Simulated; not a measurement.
**Two structures, one formula**

Two relaxed structures of C₂H₄OS, singlet (PBE0-D4/def2-TZVP; forces vanish, vibrations not checked).

A:

```csv
atom,x (Å),y (Å),z (Å)
O1,-1.4514,1.3981,-0.8694
C2,1.1368,-0.0090,-0.6832
C3,1.4350,-0.4686,0.4928
S4,-0.0434,-1.3831,0.1031
H5,-1.4093,2.3534,-0.7926
H6,-0.5764,1.1339,-1.1949
H7,2.0632,-0.4973,1.3654
H8,-1.0036,-0.5653,0.5980
```

B:

```xyz
8
angstrom
O -0.8155 1.6937 -0.7648
C -0.8236 0.1961 -0.4276
C 0.3117 -0.2982 0.1106
S 0.5846 -1.8818 0.5625
H -0.1149 1.8980 -1.4019
H -1.7787 -0.2018 -0.7138
H 1.1180 0.4394 0.2552
H -0.6814 2.2242 0.0345
```

Basis: def2-TZVPP; cores frozen in the correlated methods. B3LYP uses VWN-RPA correlation.

Q: Which structure is lower at CCSD(T), and by how much? (An estimate is asked for; the value comes from the calculation.)

A: By the calculation: A, by 21.6 kJ/mol (electronic energy, against the other). By their contacts, A is a complex of C₂H₂S ([C]1[CH][SH]1) + H₂O and B is C₂H₄OS ([OH2][CH][CH][S]).

Q: Do the other methods give the same order? (A judgement: the text doesn't fix the answer.)

A: The calculation gives: Not all: PBE-D4, r2SCAN-D4, PBE0-D4 give the other order.

```csv
method,E(B) − E(A) (kJ/mol)
PBE-D4,-2.6
r2SCAN-D4,-3.7
PBE0-D4,-4.0
B3LYP-D4,0.5
wB97M-V,12.9
HF,11.9
MP2,20.1
CCSD,19.5
CCSD(T),21.6
```

T1 diagnostic: at most 0.017.

Labels in which every atom is bracketed show which atoms are joined, not bond orders.

For scale, one of the runs: CCSD(T)/def2-TZVPP, 191 basis functions, launched by `dft run in.yaml --threads 2 --pin off --events-out ev --progress --plain --max-ram 4352MiB`. The run took 67 s on 2 CPU threads of an Arm Neoverse V2 (shared host), with 2.1 GiB of host memory at its peak.
